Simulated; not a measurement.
For 1T (CdI2-type) TiTe2, BLYP (PAW) gives:

| Quantity | Value |
|---|---|
| equilibrium lattice constant a | 3.905 Å |
| lattice parameter c | 11.470 Å |
| enthalpy of formation | -0.724 eV/atom |

**Question.** What does r²SCAN-D4 (plane waves, PAW) give for the same quantities?

**Answer.** 
- lattice constant a: 3.789 Å (drops by 3.0 %)
- lattice parameter c: 6.683 Å (drops by 42 %)
- formation enthalpy: -0.841 eV/atom (moves by -0.117 eV/atom)

Changes are worked out from the printed values.

Unless a cell is named, each level is at its own relaxed cell (BLYP 50.50, r²SCAN-D4 27.68 Å³/atom).

Levels without +SOC leave out spin–orbit coupling, which shifts energies and cells of such heavy elements.

Caveats: an element that serves as reference has a cell well above its measured volume (BLYP); BLYP has no dispersion term and barely holds the layers together (bulk modulus about 0.2 GPa), so its c lies on an almost flat energy curve and is only loosely fixed, as is the size of the drop in c. The program's density-functional and Hartree–Fock values are scalar-relativistic unless marked +SOC, with PAW data made under PBE.
